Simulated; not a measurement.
H2Ge–AsH⁺, doublet in cc-pVTZ: errors against UCCSDT(Q)

Geometry: that of the H2Ge–AsH, triplet, kept fixed.

```xyz
5

Ge    0.0000   -0.0566    1.2141
As    0.0000    0.0562   -1.2063
H    -1.2446    0.6821    1.7739
H     1.2446    0.6822    1.7739
H     0.0000   -1.4603   -1.3789
```

Basis cc-pVTZ. Correlated methods freeze the noble-gas cores and the filled d shells of p-block atoms, which leaves 11 electrons in 100 orbitals. Prefix R: restricted or restricted open-shell reference; prefix U: unrestricted. Active spaces: valence = (11e, 11o) chosen from the atoms' valence shells. No spin–orbit coupling is included, and no scalar relativity.

Full CI isn't at hand for all of this; UCCSDT(Q) serves as the reference, and is uncertain by the last step of the cluster series or more. The frozen core follows each run's orbitals, which can shift R against U totals by a few meV for light atoms and by up to 0.1 eV past Ca.

Unrestricted rows (U) aren't spin-pure: their determinants' ⟨S²⟩ exceeds S(S+1) by up to 0.37, so they mix in states of higher spin.

- UHF ⟨S²⟩: 1.123
- T1 diagnostic (RCCSD): 0.0276
- largest doubles amplitude (RCCSD): 0.099
- T1 diagnostic (UCCSD): 0.0601

**Question.** From what is known of these methods and the diagnostics, rank them by the size of their error in total energy against UCCSDT(Q) in cc-pVTZ, smallest first (an estimate: the text doesn't fix the numbers).
A. UMP2
B. UHF
C. UCCSD(T)
D. UCCSD
E. UCCSDT

**Answer.** E (19 meV), C (76 meV), D (353 meV), A (1566 meV), B (6972 meV).

All errors are against UCCSDT(Q) in cc-pVTZ. Within each family the higher level lies nearer, as is usual though not guaranteed.

Natural occupations of CASSCF (valence space) about the gap: 1.977 1.964 1.958 1.903 1.000 0.100 0.035 0.027 0.026 0.021; effectively unpaired electrons, Σ n²(2−n)², 1.10.

Cost: 76 timed runs behind this (inputs of 5 atoms) took 2.4 s to 1.7 min of wall time each (median 10 s), on 1 to 2 threads of AMD EPYC 7R13, plus one NVIDIA H100 GPU for 61 of the runs. For example: CCSD(T)/cc-pVTZ (10 runs), 7.5 to 50 s each on 1 to 2 threads, plus one NVIDIA H100 GPU for 9 of the runs; CCSDT(Q)/cc-pVTZ (10 runs), 29 to 85 s each on one NVIDIA H100 GPU, with 2 threads. This isn't a like-for-like benchmark. The hosts and some GPUs were shared, so the times are rough. The program was a development build.
